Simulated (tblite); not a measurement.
Methoxyacetyl chloride, C3H5ClO2.
Geometry (GFN2-xTB, Å), atoms numbered from 1 in this order:
```
atom  x, y, z in Å
C1    -1.5395   -0.3027    0.4386
O2    -0.7970    0.7519   -0.1396
C3     0.5646    0.7368    0.1594
C4     1.3271   -0.3587   -0.5441
O5     0.9264   -1.2017   -1.2673
Cl6    3.0538   -0.2672   -0.1417
H7    -1.4540   -0.2871    1.5317
H8    -1.2187   -1.2780    0.0647
H9    -2.5743   -0.1300    0.1527
H10    0.7488    0.6388    1.2421
H11    0.9683    1.7006   -0.1677
```

Method: GFN2-xTB as coded in tblite; computed harmonic values from a numerical Hessian at the method's own geometry, unscaled. Errors from tens to a few hundred cm⁻¹ against measured bands are possible. One conformer, not necessarily the lowest.

Harmonic wavenumbers (cm⁻¹): 53.8, 120.8, 168.7, 240.5, 312.7, 415.5, 451.3, 475.3, 744.6, 911.4, 929.3, 981.7, 1114.5, 1133.0, 1142.4, 1235.2, 1289.8, 1390.4, 1404.4, 1465.7, 1479.1, 1848.5, 2842.9, 2916.7, 2951.0, 2967.7, 3041.4.

A = 7047, B = 1551, C = 1376 MHz; mass 107.998 u (most abundant isotopes); point group C1, symmetry number 1.

Q: Zero-point energy?

A: Half the sum of the wavenumbers: 17014 cm⁻¹ = 203.53 kJ/mol.

Q: What is S at 298.15 K and 1 bar for an ideal gas of classical rigid rotors and harmonic oscillators?

A: Translation 167.25, rotation 114.89, vibration 69.83: S = 352.0 J/(mol K).

Q: And Cp and H(298.15 K) − H(0)?

A: Cp = 104.01 J/(mol K), of which vibrations give 70.75 (their classical limit is 27 R = 224.5); H(298.15 K) − H(0) = 20.93 kJ/mol without the zero-point energy, 11.01 from vibrations.

Q: How do the functions run with temperature in this model?

A: 
| T (K) | S (J/(mol K)) | Cp (J/(mol K)) | H − H(0) (kJ/mol) | G − H(0) (kJ/mol) | ln q(vib) |
| --- | --- | --- | --- | --- | --- |
| 150 | 292.6 | 72.3 | 7.85 | -36.03 | 1.71 |
| 250 | 334.6 | 93.7 | 16.17 | -67.48 | 3.23 |
| 400 | 385.5 | 125.2 | 32.61 | -121.60 | 5.45 |
| 600 | 443.1 | 159.1 | 61.24 | -204.63 | 8.29 |
| 900 | 514.5 | 192.1 | 114.36 | -348.65 | 12.24 |

q(vib) and H(0) count from the zero-point level.

Q: Blend soft modes into free rotors: weight 1/[1 + (100 cm⁻¹/ν̃)⁴] for the oscillator and the rest for a rotor with moment μB/(μ + B), μ = h/(8π²ν), B = 10⁻⁴⁴ kg m². What vibrational entropy results?

A: 64.64 J/(mol K) in place of 69.83, which changes −T·S at 298.15 K by +1.55 kJ/mol.

Hindered rotation and anharmonicity are outside this model. Other conformers, if any are populated, would add a mixing term that is left out. The structure is chiral; the term R ln 2 for an equal mix with its mirror image is left out.
